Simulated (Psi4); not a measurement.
# C2H6Si (SMILES CC[SiH]): OMP2/cc-pVDZ (density fitting for correlation)

What is the vertical singlet–triplet gap of C2H6Si at OMP2/cc-pVDZ (density fitting for correlation)? 

The results are computed with Psi4 1.11.

### 1 The system as given

C2H6Si: 9 atoms, total charge 0, spin state singlet. As SMILES, `CC[SiH]`. Geometry: relaxed at PBE0-D4/def2-TZVP. This is one conformer, not always the lowest.

Bond lengths: C1–C2 1.523 Å, C2–Si3 1.891 Å, C1–H4 1.094 Å, C1–H5 1.093 Å, C1–H6 1.092 Å, C2–H7 1.095 Å, C2–H8 1.111 Å, Si3–H9 1.532 Å. Some angles: C1–C2–Si3 121.0°, C1–C2–H7 111.7°, C1–C2–H8 109.8°, Si3–C2–H7 110.3°, Si3–C2–H8 97.9°, C2–C1–H4 112.0°, C2–C1–H5 111.1°, C2–C1–H6 111.0°, C2–Si3–H9 94.7°, H7–C2–H8 104.1°.

### 2 The energy at OMP2/cc-pVDZ (density fitting for correlation)

c2h6si.xyz reads:

```xyz
9
C2H6Si
C     -0.593600     0.495600    -0.562700
C      0.423400    -0.563800    -0.158900
Si     1.475100    -0.358700     1.398700
H     -1.208900     0.173100    -1.407700
H     -0.098000     1.423000    -0.860500
H     -1.258400     0.736300     0.269500
H      1.051000    -0.864800    -1.004300
H     -0.103000    -1.497700     0.133400
H      0.401100     0.410600     2.175300
```

run.py reads:

```python
import numpy as np
from ase.calculators.psi4 import Psi4
from ase.io import read

a = read('c2h6si.xyz')
calc = Psi4(atoms=a, method='omp2', basis='cc-pVDZ', memory='2200MB', num_threads=1, charge=0, multiplicity=1, label='calc')
calc.psi4.set_options({'puream': True, 'e_convergence': 1e-09, 'd_convergence': 1e-08, 'scf_type': 'pk', 'num_frozen_docc': 7})
a.calc = calc

print(f'energy: {a.get_potential_energy():.6f} eV')
```

The run is started by

```sh
$ python run.py
```

calc.dat:

```text
[...]
  Running in c1 symmetry.
[...]
  Nuclear repulsion =   95.800476581944153
[...]
  Multiplicity = 1
[...]
  Nalpha       = 16
  Nbeta        = 16
[...]
    Number of basis functions: 76
[...]
   @RHF iter   1:  -368.00718507851479   -6.27137e-01   4.78154e-03 ADIIS/DIIS
[...]
   @RHF iter  13:  -368.09845257481578   -3.35376e-12   2.48549e-09 DIIS
[...]
    Orbital Energies [Eh]
    ---------------------
    Doubly Occupied:
       1A    -68.786413     2A    -11.227556     3A    -11.219444
       4A     -6.132196     5A     -4.235861     6A     -4.233855
       7A     -4.232508     8A     -1.024806     9A     -0.851399
      10A     -0.648362    11A     -0.601281    12A     -0.555196
      13A     -0.520209    14A     -0.493201    15A     -0.418935
      16A     -0.314594
[...]
  @RHF Final Energy:  -368.09845257481578
   => Energetics <=
    Nuclear Repulsion Energy =             95.8004765819441531
    One-Electron Energy =                -696.8062276551728473
    Two-Electron Energy =                 232.9072984984128993
    Total Energy =                       -368.0984525748157807
[...]
 Multipole Moments:
 ------------------------------------------------------------------------------------
     Multipole            Electronic (a.u.)      Nuclear  (a.u.)        Total (a.u.)
 ------------------------------------------------------------------------------------
 L = 1.  Multiply by 2.5417464519 to convert [e a0] to [Debye]
 Dipole X            :          4.4884716           -4.8060404           -0.3175688
 Dipole Y            :         -1.3492527            1.3678035            0.0185508
 Dipole Z            :          3.1742707           -3.5177048           -0.3434341
 Magnitude           :                                                    0.4681250
[...]
	Warning: cc_lambda option is changed to TRUE
	For this residual convergence, default PCG convergence is:     1.00e-07
[...]
	DF-MP2 Total Energy (a.u.)         :  -368.47441725341008
[...]
	DF-MP2 Total Energy (a.u.)         :  -368.47770678276771
[...]
	DF-OMP2 Total Energy (a.u.)        :  -368.47770678276873
[...]
```

The script printed:

```text
energy: -10026.789121 eV
```

Run time: 19 s. Hardware: 1 thread of Intel Xeon Platinum 8259CL at 2.50GHz (Skylake/Cascade Lake), shared host; peak memory 0.37 GiB.

### 3 The triplet, same level

run.py reads:

```python
import psi4

psi4.set_memory(2200000000)
psi4.set_num_threads(1)
psi4.set_output_file('run.log', False)

molecule = psi4.geometry("""
0 3
C     -1.12174143     0.93654827    -1.06334889
C      0.80011004    -1.06542759    -0.30027748
Si     2.78753501    -0.67784476     2.64315993
H     -2.28448991     0.32711159    -2.66016747
H     -0.18519316     2.68908028    -1.62610933
H     -2.37803136     1.39140535     0.50928119
H      1.98610216    -1.63423515    -1.89785195
H     -0.19464179    -2.83024282     0.25208947
H      0.75796915     0.77592155     4.11072124
units bohr
symmetry c1
""")

options = {'reference': 'uhf', 'puream': True, 'e_convergence': 1e-09, 'd_convergence': 1e-08, 'scf_type': 'pk', 'num_frozen_docc': 7, 'maxiter': 100}
psi4.set_options(options)

result = psi4.energy("omp2/cc-pVDZ")
print(f'omp2/cc-pVDZ energy: {result:.10f} Eh')
```

The run is started by

```sh
$ python run.py
```

run.log:

```text
[...]
  Running in c1 symmetry.
[...]
  Nuclear repulsion =   95.800476543848518
[...]
  Multiplicity = 3
[...]
  Nalpha       = 17
  Nbeta        = 15
[...]
    Number of basis functions: 76
[...]
   @UHF iter   1:  -367.96401389945009   -5.83966e-01   4.94032e-03 ADIIS/DIIS
[...]
   @UHF iter  15:  -368.07122467550170   -7.16227e-12   9.93035e-09 DIIS
[...]
   @S^2 Observed:                2.004306897E+00
[...]
    Orbital Energies [Eh]
    ---------------------
    Alpha Occupied:
       1A    -68.789747     2A    -11.229300     3A    -11.227619
       4A     -6.140445     5A     -4.251186     6A     -4.247275
       7A     -4.240095     8A     -1.027760     9A     -0.855151
      10A     -0.683776    11A     -0.605807    12A     -0.569016
      13A     -0.523421    14A     -0.495288    15A     -0.428845
      16A     -0.392436    17A     -0.283248
    Alpha Virtual:
      18A      0.131801    19A      0.187880    20A      0.204985
      21A      0.239375    22A      0.243982    23A      0.273655
      24A      0.284586    25A      0.359114    26A      0.411610
[...]
  @UHF Final Energy:  -368.07122467550170
   => Energetics <=
    Nuclear Repulsion Energy =             95.8004765438485180
    One-Electron Energy =                -696.7025290846694361
    Two-Electron Energy =                 232.8308278653192360
    Total Energy =                       -368.0712246755016963
  UHF NO Occupations:
  HONO-2 :   15  A 1.9982814
  HONO-1 :   16  A 1.0000000
[...]
 Multipole Moments:
 ------------------------------------------------------------------------------------
     Multipole            Electronic (a.u.)      Nuclear  (a.u.)        Total (a.u.)
 ------------------------------------------------------------------------------------
 L = 1.  Multiply by 2.5417464519 to convert [e a0] to [Debye]
 Dipole X            :          4.8852397           -4.8060404            0.0791993
 Dipole Y            :         -1.5698288            1.3678035           -0.2020253
 Dipole Z            :          3.2615144           -3.5177048           -0.2561904
 Magnitude           :                                                    0.3357384
[...]
	Warning: cc_lambda option is changed to TRUE
	For this residual convergence, default PCG convergence is:     1.00e-07
[...]
	DF-SCS-MP2 Total Energy (a.u.)     :  -368.43377913346183
	DF-SOS-MP2 Total Energy (a.u.)     :  -368.43482083430132
[...]
	DF-SCS-OMP2 Total Energy (a.u.)    :  -368.43668858155104
	DF-SOS-OMP2 Total Energy (a.u.)    :  -368.40886193132695
	DF-SCS(N)-OMP2 Total Energy (a.u.) :  -368.21414318440270
[...]
	DF-OMP2 Total Energy (a.u.)        :  -368.43540130530829
[...]
```

Standard output:

```text
omp2/cc-pVDZ energy: -368.4354013053 Eh
```

Wall time 40 s (1 thread of Intel Xeon Platinum 8259CL at 2.50GHz (Skylake/Cascade Lake), shared host); peak memory 0.34 GiB.

### 4 What came out

Level: OMP2/cc-pVDZ (density fitting for correlation), 7 core orbitals frozen.

| quantity | value |
| --- | --- |
| singlet: total energy | -368.47771 Eh |
| singlet: HOMO energy (Hartree–Fock orbitals) | -8.56 eV |
| singlet: LUMO energy (Hartree–Fock orbitals) | 0.89 eV |
| singlet: HOMO–LUMO gap (Hartree–Fock orbitals) | 9.45 eV |
| singlet: correlation energy (7 core orbitals frozen) | -379.3 mEh |
| triplet: total energy | -368.43540 Eh |
| triplet: HOMO energy (Hartree–Fock orbitals) (highest over α and β) | -7.71 eV |
| triplet: LUMO energy (Hartree–Fock orbitals) (lowest over α and β) | 0.49 eV |
| triplet: correlation energy (7 core orbitals frozen) | -364.2 mEh |
| triplet: ⟨S²⟩ of the reference determinant | 2.004 |
| vertical energy of the triplet above the singlet | 1.151 eV |

What this shows: At this shape the triplet lies 1.15 eV (111 kJ/mol) above the singlet.
